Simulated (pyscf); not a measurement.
Structures and frequencies: ωB97X-D3(BJ)/def2-SVP in PySCF.

SMILES: [Cl][VH]([Cl])([Cl])[OH]
```xyz
7

O     -1.7601     0.4705    -1.2373
V     -0.8832    -1.0100    -1.1136
Cl    -1.0520    -1.3651     0.9801
Cl     1.0411    -2.0094    -1.3982
Cl    -2.0018    -2.2162    -2.4673
H     -1.5312     1.3643    -1.5218
H      0.1620    -0.0312    -1.6425
```
Charge 0, spin multiplicity 1.

Q: What is the homolytic dissociation enthalpy (298 K, ωB97M-D3(BJ)/def2-TZVP) of the H–V bond of `[OH][VH]([Cl])([Cl])[Cl]`, to [HO–V(Cl)(Cl)–Cl]• + H•?

A: H–V to [HO–V(Cl)(Cl)–Cl]• + H•: 9.7 kcal/mol. The 7 functionals that were run give +0.7 (M06-2X) to +23.2 kcal/mol (PBE). The radicals are drawn with the spin at the cut bond; how far it spreads was not checked. Other isomers of [HO–V(Cl)(Cl)–Cl]• were not searched in full and may lie lower. Open-shell species with a d-block atom are single-reference here; other states, and whether the spin sits on metal or ligand, were not checked.
